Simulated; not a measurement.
Job for the program: R-CCSD(T)/aug-cc-pVDZ on CH4O (SMILES CO).

Input:
```yaml
crystal:
  periodic: [false, false, false]
  atoms:
    - {symbol: C, position_ang: [0.01969320, 0.28763566, 4.05545575]}
    - {symbol: O, position_ang: [0.78028448, -0.69646340, 3.37440364]}
    - {symbol: H, position_ang: [0.44519839, 1.29155733, 3.94246319]}
    - {symbol: H, position_ang: [0.03253511, 0.02795691, 5.11355486]}
    - {symbol: H, position_ang: [-1.02289176, 0.31214655, 3.71841726]}
    - {symbol: H, position_ang: [0.74395680, -0.50688531, 2.42904596]}
basis:
  gaussian:
    orbitals: aug-cc-pVDZ
magnetization: {spin_polarized: false}
correlation: {method: ccsd_t, electrons: outside_noble_gas}
scf: {lower_state_search: off}
```

Output:

```
WARN dft: RAYON_NUM_THREADS=2 ignored (pool sized by the plan → 2); use --threads N
Functional definition: HF
these checks for a lower state are left out or cut short: stability, starts, cluster_reference, orbital_swaps, neighbouring_geometries, increment
integrals: 0.07 GiB planned
791 factors; integrals over basis functions are off by at most 9.2e-4 eV
mean field: 0.13 GiB planned
mean field evaluation 1: about -3129.0699 eV, gradient 3.0e1 eV
mean field evaluation 2: about -3129.0701 eV, gradient 3.0e1 eV
mean field evaluation 4: about -3130.9585 eV, gradient 2.7e0 eV
mean field evaluation 8: about -3130.9799 eV, gradient 1.1e-4 eV
mean field -3130.97986519 eV, -115.0613877915 hartree, gradient 1.1e-6 eV, S^2 0.000000; 0 other end points of the search recorded, 0 dependent functions left out
2 core orbitals not correlated
reference -3130.97986519 eV, -115.0613877915 hartree; 7, 7 occupied and 73, 73 virtual orbitals, 791 factors
second order -9.80264597 eV of doubles, -0.00000000 eV of singles
coupled cluster: 0.23 GiB planned
cycle   1  -10.13446197 eV  change   -3.3e-1 eV  update   6.8e-2
cycle   2  -10.37784865 eV  change   -2.4e-1 eV  update   1.9e-2
cycle   3  -10.43924408 eV  change   -6.1e-2 eV  update   9.1e-3
cycle   4  -10.43704986 eV  change    2.2e-3 eV  update   1.8e-3
cycle   5  -10.43699548 eV  change    5.4e-5 eV  update   6.6e-4
cycle   6  -10.43723137 eV  change   -2.4e-4 eV  update   2.2e-4
cycle   7  -10.43716577 eV  change    6.6e-5 eV  update   7.5e-5
cycle   8  -10.43714114 eV  change    2.5e-5 eV  update   2.7e-5
cycle   9  -10.43714429 eV  change   -3.2e-6 eV  update   9.8e-6
perturbative correction -0.28449075 eV, -0.0104548422 hartree
Total energy: -3141.70150023 eV, -115.4554006118 hartree
Checks for a lower state left out: stability, starts, cluster_reference, orbital_swaps, neighbouring_geometries, increment
```

The run converged.

Cost: around 2.1 core-seconds (rough).
